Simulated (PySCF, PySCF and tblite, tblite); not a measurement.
# C5H10: a scan of pseudorotation, part 2 of 3

PySCF and tblite. Atoms count from 0. Earlier steps stand in the parts before.

## 9. Shieldings, coordinate held at 36: BP86/pcSseg-1

What the job is given:

```
{"job": {"kind": "nmr", "xc": "BP86", "basis": "pcSseg-1", "every": 2, "pop": false}, "charge": 0, "multiplicity": 1}
C     -1.188528    -0.377750    -0.320361
C     -0.004813    -1.290022     0.047331
C      1.181742    -0.355586     0.342659
C      0.750452     1.017577    -0.172420
C     -0.752363     1.029852     0.086665
H     -2.109224    -0.680256     0.176826
H     -1.364935    -0.408125    -1.396525
H     -0.237716    -1.900398     0.919730
H      0.225376    -1.967796    -0.774083
H      2.100607    -0.700285    -0.130323
H      1.357361    -0.303637     1.417848
H      0.941935     1.095032    -1.243866
H      1.272522     1.831004     0.330449
H     -0.941513     1.190075     1.149388
H     -1.271108     1.805177    -0.476075
```

The log of the run:

```text
coarse grid: 11632 points
cycle   1  E = -196.3862111578  dE =  2.854e-01  |g| = 5.658e-01  |ddm| = 3.330e+00
cycle   2  E = -196.2357975855  dE =  1.504e-01  |g| = 9.553e-01  |ddm| = 1.375e+00
cycle   3  E = -196.4764966126  dE = -2.407e-01  |g| = 6.873e-02  |ddm| = 9.249e-01
cycle   4  E = -196.4775395989  dE = -1.043e-03  |g| = 4.835e-03  |ddm| = 8.243e-02
cycle   5  E = -196.4775441392  dE = -4.540e-06  |g| = 1.940e-03  |ddm| = 7.305e-03
final grid: 109760 points
cycle   6  E = -196.5207349100  dE = -5.691e-05  |g| = 5.992e-03  |ddm| = 2.969e-02
cycle   7  E = -196.5207176993  dE =  1.721e-05  |g| = 1.014e-02  |ddm| = 1.383e-02
cycle   8  E = -196.5207440133  dE = -2.631e-05  |g| = 2.377e-04  |ddm| = 8.702e-03
cycle   9  E = -196.5207440215  dE = -8.239e-09  |g| = 1.367e-04  |ddm| = 3.532e-04
cycle  10  E = -196.5207440256  dE = -4.059e-09  |g| = 4.214e-05  |ddm| = 1.498e-04
cycle  11  E = -196.5207440260  dE = -4.533e-10  |g| = 2.742e-06  |ddm| = 4.097e-05
converged SCF energy = -196.5207440260

GIAO shielding tensors (ppm)
atom      isotropic    diamagn.    paramagn.     s11        s22        s33       span
  0 C      152.452     247.461     -95.009    124.263    163.444    169.648     45.385
  1 C      155.759     247.313     -91.555    124.856    169.860    172.560     47.704
  2 C      152.456     247.466     -95.010    124.230    163.428    169.711     45.481
  3 C      149.512     247.678     -98.165    125.326    158.425    164.787     39.461
  4 C      149.501     247.681     -98.179    125.279    158.476    164.748     39.469
  5 H       29.835      29.904      -0.069     25.217     27.735     36.552     11.335
  6 H       30.174      30.609      -0.435     25.030     28.465     37.027     11.997
  7 H       29.960      30.176      -0.216     24.847     28.260     36.773     11.926
  8 H       29.966      30.180      -0.214     24.852     28.268     36.778     11.926
  9 H       29.828      29.907      -0.078     25.206     27.735     36.544     11.338
 10 H       30.177      30.629      -0.452     25.025     28.478     37.028     12.003
 11 H       30.395      30.913      -0.518     25.885     28.289     37.011     11.126
 12 H       29.865      29.916      -0.051     25.441     27.353     36.801     11.360
 13 H       30.394      30.916      -0.522     25.883     28.290     37.010     11.126
 14 H       29.866      29.910      -0.044     25.438     27.357     36.804     11.367
```

Wall time 16 s (1 thread of Arm Neoverse V1, shared host); peak memory 0.57 GiB.

Key values: HOMO -7.48 eV, LUMO 0.61 eV; dipole 0.02 D.

## 10. Shieldings, coordinate held at 108: BP86/pcSseg-1

What the job is given:

```
{"job": {"kind": "nmr", "xc": "BP86", "basis": "pcSseg-1", "every": 2, "pop": false}, "charge": 0, "multiplicity": 1}
C     -1.157669    -0.337099    -0.421242
C     -0.139056    -1.237622     0.269190
C      1.181735    -0.498600     0.053581
C      0.818366     0.996641     0.087631
C     -0.716098     1.067205    -0.009255
H     -2.182891    -0.554227    -0.123590
H     -1.080493    -0.453804    -1.503331
H     -0.365787    -1.301053     1.334753
H     -0.121080    -2.247194    -0.139801
H      1.592382    -0.762258    -0.922162
H      1.923704    -0.757238     0.807957
H      1.288937     1.523993    -0.741728
H      1.166009     1.462401     1.009535
H     -1.141582     1.312746     0.964533
H     -1.046800     1.824889    -0.718461
```

The log of the run:

```text
coarse grid: 11632 points
cycle   1  E = -196.3853180526  dE =  2.843e-01  |g| = 5.662e-01  |ddm| = 3.329e+00
cycle   2  E = -196.2348679711  dE =  1.505e-01  |g| = 9.555e-01  |ddm| = 1.375e+00
cycle   3  E = -196.4757045634  dE = -2.408e-01  |g| = 6.903e-02  |ddm| = 9.253e-01
cycle   4  E = -196.4767536281  dE = -1.049e-03  |g| = 4.870e-03  |ddm| = 8.274e-02
cycle   5  E = -196.4767589736  dE = -5.346e-06  |g| = 2.066e-03  |ddm| = 7.387e-03
final grid: 109760 points
cycle   6  E = -196.5207465402  dE = -6.004e-05  |g| = 5.841e-03  |ddm| = 3.292e-02
cycle   7  E = -196.5207305660  dE =  1.597e-05  |g| = 9.799e-03  |ddm| = 1.322e-02
cycle   8  E = -196.5207552183  dE = -2.465e-05  |g| = 3.709e-04  |ddm| = 8.395e-03
cycle   9  E = -196.5207552359  dE = -1.768e-08  |g| = 1.059e-04  |ddm| = 5.136e-04
cycle  10  E = -196.5207552378  dE = -1.815e-09  |g| = 5.844e-05  |ddm| = 1.351e-04
cycle  11  E = -196.5207552386  dE = -8.610e-10  |g| = 3.454e-06  |ddm| = 5.298e-05
converged SCF energy = -196.5207552386

GIAO shielding tensors (ppm)
atom      isotropic    diamagn.    paramagn.     s11        s22        s33       span
  0 C      149.528     247.683     -98.155    125.465    158.356    164.762     39.296
  1 C      149.489     247.682     -98.193    125.410    158.342    164.716     39.306
  2 C      152.424     247.472     -95.048    124.327    163.305    169.639     45.311
  3 C      155.774     247.308     -91.534    124.954    169.781    172.587     47.633
  4 C      152.490     247.456     -94.967    124.361    163.396    169.712     45.351
  5 H       29.869      29.916      -0.047     25.445     27.353     36.810     11.365
  6 H       30.402      30.915      -0.513     25.902     28.286     37.019     11.116
  7 H       30.399      30.922      -0.523     25.900     28.284     37.013     11.112
  8 H       29.867      29.918      -0.050     25.442     27.353     36.807     11.365
  9 H       30.176      30.618      -0.441     25.038     28.463     37.028     11.991
 10 H       29.834      29.911      -0.078     25.219     27.732     36.550     11.330
 11 H       29.967      30.172      -0.205     24.860     28.259     36.781     11.921
 12 H       29.963      30.176      -0.213     24.855     28.258     36.777     11.922
 13 H       30.181      30.620      -0.438     25.037     28.470     37.037     12.001
 14 H       29.834      29.899      -0.064     25.215     27.735     36.554     11.339
```

Wall time 16 s (1 thread of Arm Neoverse V1, shared host); peak memory 0.57 GiB.

This run: HOMO -7.48 eV, LUMO 0.61 eV; dipole 0.02 D.

## 11. Shieldings, coordinate held at 180: BP86/pcSseg-1

What the job is given:

```
{"job": {"kind": "nmr", "xc": "BP86", "basis": "pcSseg-1", "every": 2, "pop": false}, "charge": 0, "multiplicity": 1}
C     -1.230140    -0.341972    -0.183511
C     -0.056204    -1.266317     0.185248
C      1.200047    -0.429169    -0.052515
C      0.752822     0.977911     0.327406
C     -0.639518     1.075031    -0.295798
H     -2.005361    -0.382526     0.581416
H     -1.684519    -0.643290    -1.127038
H     -0.115650    -1.544091     1.238343
H     -0.056118    -2.182980    -0.402918
H      1.473913    -0.454428    -1.108385
H      2.050063    -0.777141     0.532835
H      1.427840     1.750063    -0.039748
H      0.686958     1.064209     1.413293
H     -1.260965     1.818809     0.201333
H     -0.548125     1.360944    -1.344796
```

The log of the run:

```text
coarse grid: 11632 points
cycle   1  E = -196.3852736185  dE =  2.864e-01  |g| = 5.664e-01  |ddm| = 3.330e+00
cycle   2  E = -196.2344188100  dE =  1.509e-01  |g| = 9.566e-01  |ddm| = 1.376e+00
cycle   3  E = -196.4757159257  dE = -2.413e-01  |g| = 6.889e-02  |ddm| = 9.259e-01
cycle   4  E = -196.4767650363  dE = -1.049e-03  |g| = 4.891e-03  |ddm| = 8.266e-02
cycle   5  E = -196.4767694827  dE = -4.446e-06  |g| = 2.064e-03  |ddm| = 7.431e-03
final grid: 109760 points
cycle   6  E = -196.5207007995  dE = -6.278e-05  |g| = 5.780e-03  |ddm| = 3.471e-02
cycle   7  E = -196.5206847787  dE =  1.602e-05  |g| = 9.745e-03  |ddm| = 1.343e-02
cycle   8  E = -196.5207094707  dE = -2.469e-05  |g| = 3.291e-04  |ddm| = 8.403e-03
cycle   9  E = -196.5207094566  dE =  1.404e-08  |g| = 1.106e-04  |ddm| = 4.905e-04
cycle  10  E = -196.5207094589  dE = -2.234e-09  |g| = 5.441e-05  |ddm| = 1.427e-04
cycle  11  E = -196.5207094596  dE = -7.406e-10  |g| = 4.252e-06  |ddm| = 4.743e-05
converged SCF energy = -196.5207094596

GIAO shielding tensors (ppm)
atom      isotropic    diamagn.    paramagn.     s11        s22        s33       span
  0 C      155.832     247.351     -91.520    125.343    169.733    172.420     47.077
  1 C      152.462     247.496     -95.034    124.835    162.950    169.600     44.765
  2 C      149.447     247.748     -98.301    125.842    157.839    164.660     38.818
  3 C      149.438     247.744     -98.306    125.932    157.822    164.560     38.628
  4 C      152.360     247.510     -95.150    124.683    162.902    169.494     44.811
  5 H       29.966      30.183      -0.216     24.867     28.249     36.783     11.915
  6 H       29.968      30.178      -0.211     24.873     28.248     36.782     11.910
  7 H       30.195      30.637      -0.442     25.081     28.453     37.051     11.970
  8 H       29.839      29.911      -0.072     25.235     27.722     36.559     11.324
  9 H       30.425      30.949      -0.524     25.976     28.269     37.031     11.055
 10 H       29.876      29.930      -0.054     25.452     27.347     36.828     11.376
 11 H       29.874      29.930      -0.056     25.463     27.337     36.821     11.359
 12 H       30.419      30.938      -0.519     25.977     28.254     37.025     11.049
 13 H       29.831      29.908      -0.077     25.226     27.720     36.547     11.321
 14 H       30.184      30.626      -0.442     25.068     28.447     37.038     11.969
```

Run time: 16 s. Hardware: 1 thread of Arm Neoverse V1, shared host; peak memory 0.59 GiB.

In short: HOMO -7.49 eV, LUMO 0.62 eV; dipole 0.02 D.

## 12. Shieldings, coordinate held at 252: BP86/pcSseg-1

What the job is given:

```
{"job": {"kind": "nmr", "xc": "BP86", "basis": "pcSseg-1", "every": 2, "pop": false}, "charge": 0, "multiplicity": 1}
C     -1.233427    -0.324745     0.066709
C     -0.050905    -1.277342    -0.109584
C      1.197448    -0.432061     0.200378
C      0.728803     1.033813     0.218644
C     -0.670708     1.014965    -0.395702
H     -1.513800    -0.263460     1.119602
H     -2.106967    -0.636572    -0.504654
H     -0.126886    -2.149684     0.538430
H     -0.017446    -1.629727    -1.141478
H      1.964142    -0.588811    -0.557840
H      1.627906    -0.709114     1.162429
H      1.407420     1.687703    -0.327645
H      0.671133     1.394816     1.246232
H     -1.276955     1.861054    -0.074375
H     -0.604280     1.032010    -1.484749
```

The log of the run:

```text
coarse grid: 11632 points
cycle   1  E = -196.3857534238  dE =  2.845e-01  |g| = 5.664e-01  |ddm| = 3.329e+00
cycle   2  E = -196.2350561629  dE =  1.507e-01  |g| = 9.561e-01  |ddm| = 1.376e+00
cycle   3  E = -196.4761875103  dE = -2.411e-01  |g| = 6.899e-02  |ddm| = 9.261e-01
cycle   4  E = -196.4772340846  dE = -1.047e-03  |g| = 4.871e-03  |ddm| = 8.277e-02
cycle   5  E = -196.4772386677  dE = -4.583e-06  |g| = 2.038e-03  |ddm| = 7.390e-03
final grid: 109760 points
cycle   6  E = -196.5207311358  dE = -5.645e-05  |g| = 6.105e-03  |ddm| = 3.143e-02
cycle   7  E = -196.5207132844  dE =  1.785e-05  |g| = 1.027e-02  |ddm| = 1.417e-02
cycle   8  E = -196.5207406255  dE = -2.734e-05  |g| = 3.434e-04  |ddm| = 8.879e-03
cycle   9  E = -196.5207406497  dE = -2.421e-08  |g| = 1.114e-04  |ddm| = 4.952e-04
cycle  10  E = -196.5207406866  dE = -3.686e-08  |g| = 5.365e-05  |ddm| = 1.420e-04
cycle  11  E = -196.5207406873  dE = -7.209e-10  |g| = 3.428e-06  |ddm| = 4.602e-05
converged SCF energy = -196.5207406873

GIAO shielding tensors (ppm)
atom      isotropic    diamagn.    paramagn.     s11        s22        s33       span
  0 C      149.468     247.698     -98.230    125.527    158.191    164.686     39.159
  1 C      152.419     247.482     -95.063    124.457    163.195    169.606     45.150
  2 C      155.794     247.314     -91.521    125.057    169.793    172.531     47.473
  3 C      152.470     247.470     -95.000    124.482    163.262    169.667     45.184
  4 C      149.502     247.698     -98.196    125.581    158.208    164.718     39.136
  5 H       30.404      30.924      -0.520     25.919     28.276     37.015     11.096
  6 H       29.869      29.916      -0.047     25.446     27.350     36.811     11.365
  7 H       29.833      29.909      -0.076     25.222     27.726     36.551     11.328
  8 H       30.180      30.623      -0.443     25.049     28.459     37.032     11.983
  9 H       29.968      30.180      -0.212     24.862     28.260     36.782     11.920
 10 H       29.965      30.181      -0.216     24.859     28.257     36.780     11.921
 11 H       29.835      29.902      -0.067     25.219     27.730     36.554     11.335
 12 H       30.184      30.627      -0.443     25.048     28.466     37.039     11.991
 13 H       29.871      29.917      -0.046     25.450     27.350     36.813     11.363
 14 H       30.406      30.918      -0.512     25.921     28.277     37.020     11.099
```

It took 16 s on 1 thread of Arm Neoverse V1, shared host; peak memory 0.48 GiB.

In short: HOMO -7.48 eV, LUMO 0.61 eV; dipole 0.02 D.

## 13. Shieldings, coordinate held at 324: BP86/pcSseg-1

What the job is given:

```
{"job": {"kind": "nmr", "xc": "BP86", "basis": "pcSseg-1", "every": 2, "pop": false}, "charge": 0, "multiplicity": 1}
C     -1.219359    -0.399436    -0.026276
C      0.032016    -1.260578    -0.196496
C      1.127233    -0.407803     0.434815
C      0.804816     0.999535    -0.067579
C     -0.730684     1.053959    -0.157183
H     -1.642178    -0.563142     0.965751
H     -1.986231    -0.640409    -0.761472
H     -0.069451    -2.236965     0.276083
H      0.244711    -1.410140    -1.256259
H      2.128984    -0.731229     0.154167
H      1.043542    -0.447447     1.522117
H      1.242903     1.142836    -1.056343
H      1.205048     1.770357     0.589771
H     -1.147377     1.671386     0.638379
H     -1.043545     1.487994    -1.106376
```

The log of the run:

```text
coarse grid: 11632 points
cycle   1  E = -196.3861771120  dE =  2.855e-01  |g| = 5.662e-01  |ddm| = 3.329e+00
cycle   2  E = -196.2356979441  dE =  1.505e-01  |g| = 9.556e-01  |ddm| = 1.375e+00
cycle   3  E = -196.4765548774  dE = -2.409e-01  |g| = 6.881e-02  |ddm| = 9.248e-01
cycle   4  E = -196.4775960377  dE = -1.041e-03  |g| = 4.883e-03  |ddm| = 8.254e-02
cycle   5  E = -196.4776005974  dE = -4.560e-06  |g| = 2.087e-03  |ddm| = 7.428e-03
final grid: 109760 points
cycle   6  E = -196.5207207925  dE = -6.482e-05  |g| = 5.761e-03  |ddm| = 3.448e-02
cycle   7  E = -196.5207046547  dE =  1.614e-05  |g| = 9.766e-03  |ddm| = 1.344e-02
cycle   8  E = -196.5207291728  dE = -2.452e-05  |g| = 2.905e-04  |ddm| = 8.384e-03
cycle   9  E = -196.5207292342  dE = -6.141e-08  |g| = 1.184e-04  |ddm| = 4.560e-04
cycle  10  E = -196.5207292370  dE = -2.753e-09  |g| = 5.125e-05  |ddm| = 1.524e-04
cycle  11  E = -196.5207292377  dE = -6.521e-10  |g| = 5.419e-06  |ddm| = 4.662e-05
converged SCF energy = -196.5207292377

GIAO shielding tensors (ppm)
atom      isotropic    diamagn.    paramagn.     s11        s22        s33       span
  0 C      152.433     247.487     -95.053    124.403    163.232    169.665     45.263
  1 C      149.481     247.705     -98.224    125.525    158.193    164.725     39.200
  2 C      149.466     247.701     -98.235    125.473    158.242    164.683     39.210
  3 C      152.435     247.475     -95.040    124.427    163.267    169.611     45.184
  4 C      155.790     247.332     -91.542    125.052    169.809    172.510     47.458
  5 H       30.182      30.632      -0.451     25.041     28.471     37.033     11.993
  6 H       29.830      29.906      -0.076     25.213     27.732     36.546     11.333
  7 H       29.868      29.922      -0.054     25.447     27.348     36.808     11.361
  8 H       30.404      30.922      -0.518     25.918     28.279     37.016     11.098
  9 H       29.867      29.917      -0.049     25.442     27.350     36.810     11.367
 10 H       30.404      30.930      -0.526     25.916     28.281     37.015     11.099
 11 H       30.180      30.618      -0.438     25.046     28.460     37.034     11.988
 12 H       29.834      29.906      -0.072     25.221     27.729     36.552     11.331
 13 H       29.963      30.178      -0.215     24.857     28.255     36.777     11.919
 14 H       29.967      30.181      -0.213     24.859     28.262     36.780     11.921
```

Wall time 16 s (1 thread of Arm Neoverse V1, shared host); peak memory 0.6 GiB.

Key values: HOMO -7.48 eV, LUMO 0.61 eV; dipole 0.02 D.

## 14. Couplings, coordinate held at 0: B3LYP/6-31G*+pcJ-1

What the job is given:

```
{"job": {"kind": "j", "xc": "B3LYP", "basis": {"default": "6-31G*", "H": "pcJ-1"}, "nuclei": ["H"], "every": 4, "pop": false}, "charge": 0, "multiplicity": 1}
C     -1.216724    -0.393174    -0.176280
C      0.038785    -1.279725    -0.097246
C      1.139587    -0.364698     0.438170
C      0.790330     0.987601    -0.173060
C     -0.727647     1.056514    -0.008159
H     -1.927744    -0.651172     0.608121
H     -1.721699    -0.526569    -1.132726
H     -0.114557    -2.151538     0.537309
H      0.310275    -1.633683    -1.092614
H      2.136664    -0.708360     0.166046
H      1.079677    -0.302342     1.525964
H      1.054657     0.994216    -1.231866
H      1.300180     1.817262     0.315184
H     -0.968314     1.419085     0.992215
H     -1.188976     1.731094    -0.728216
```

The log of the run:

```text
coarse grid: 11632 points
cycle   1  E = -196.5497006674  dE =  4.188e-01  |g| = 4.516e-01  |ddm| = 2.976e+00
cycle   2  E = -196.5148870113  dE =  3.481e-02  |g| = 5.898e-01  |ddm| = 1.008e+00
cycle   3  E = -196.6076780221  dE = -9.279e-02  |g| = 3.618e-02  |ddm| = 5.900e-01
cycle   4  E = -196.6079652781  dE = -2.873e-04  |g| = 5.600e-03  |ddm| = 4.464e-02
cycle   5  E = -196.6079729767  dE = -7.699e-06  |g| = 6.381e-04  |ddm| = 7.538e-03
final grid: 109760 points
cycle   6  E = -196.5702127677  dE = -4.307e-05  |g| = 7.129e-03  |ddm| = 2.532e-02
cycle   7  E = -196.5702031779  dE =  9.590e-06  |g| = 9.410e-03  |ddm| = 1.481e-02
cycle   8  E = -196.5702262476  dE = -2.307e-05  |g| = 3.217e-04  |ddm| = 8.740e-03
cycle   9  E = -196.5702262714  dE = -2.375e-08  |g| = 5.547e-05  |ddm| = 4.381e-04
cycle  10  E = -196.5702262720  dE = -6.151e-10  |g| = 2.197e-05  |ddm| = 7.099e-05
converged SCF energy = -196.5702262720

Indirect spin-spin couplings (Hz)
  i      j    bonds     total        FC       PSO       DSO        SD
  5 H    6 H    2    -14.000   -13.658     1.918    -2.260         -
  5 H    7 H    3     11.072    10.917    -0.170     0.325         -
  5 H    8 H    3      8.139     8.925     1.582    -2.369         -
  5 H    9 H    4     -1.277    -0.681     1.337    -1.932         -
  5 H   10 H    4     -0.307    -0.233     0.076    -0.150         -
  5 H   11 H    4     -1.152    -0.531     1.388    -2.009         -
  5 H   13 H    3     13.350    13.148    -0.296     0.498         -
  5 H   14 H    3      1.648     2.213     1.161    -1.726         -
  6 H    7 H    3      1.660     2.227     1.163    -1.730         -
  6 H    8 H    3     13.346    13.145    -0.294     0.496         -
  6 H   10 H    4     -1.150    -0.528     1.388    -2.010         -
  6 H   11 H    4     -0.309    -0.233     0.079    -0.155         -
  6 H   12 H    4     -1.277    -0.682     1.336    -1.932         -
  6 H   13 H    3      8.160     8.947     1.583    -2.369         -
  6 H   14 H    3     11.049    10.894    -0.169     0.324         -
  7 H    8 H    2    -13.298   -12.946     1.917    -2.270         -
  7 H    9 H    3      0.177     0.553     0.814    -1.190         -
  7 H   10 H    3      8.341     8.291     0.004     0.046         -
  7 H   11 H    4     -0.902    -0.305     1.303    -1.900         -
  7 H   12 H    4      0.755     1.316     1.344    -1.905         -
  7 H   13 H    4     -0.590    -0.222     0.752    -1.121         -
  7 H   14 H    4     -1.168    -0.561     1.402    -2.009         -
  8 H    9 H    3      7.642     7.576     0.013     0.053         -
  8 H   10 H    3     12.651    13.560     1.816    -2.725         -
  8 H   12 H    4     -1.005    -0.425     1.263    -1.843         -
  8 H   13 H    4     -1.066    -0.436     1.423    -2.053         -
  8 H   14 H    4     -0.590    -0.220     0.754    -1.124         -
  9 H   10 H    2    -12.414   -12.042     1.923    -2.295         -
  9 H   11 H    3      6.009     6.018     0.145    -0.154         -
  9 H   12 H    3      0.483     0.801     0.706    -1.024         -
  9 H   13 H    4     -1.003    -0.423     1.263    -1.843         -
  9 H   14 H    4      0.770     1.333     1.345    -1.907         -
 10 H   11 H    3     13.044    13.985     1.869    -2.809         -
 10 H   12 H    3      6.042     6.048     0.138    -0.144         -
 10 H   14 H    4     -0.894    -0.297     1.303    -1.899         -
 11 H   12 H    2    -12.422   -12.051     1.922    -2.293         -
 11 H   13 H    3     12.618    13.526     1.814    -2.723         -
 11 H   14 H    3      8.317     8.268     0.007     0.042         -
 12 H   13 H    3      7.677     7.607     0.006     0.063         -
 12 H   14 H    3      0.176     0.552     0.815    -1.191         -
 13 H   14 H    2    -13.297   -12.945     1.916    -2.268         -
```

Run time: 14 s. Hardware: 1 thread of Arm Neoverse V1, shared host; peak memory 0.78 GiB.

In short: HOMO -8.50 eV, LUMO 1.24 eV; dipole 0.01 D.

[end of part 2 of 3]
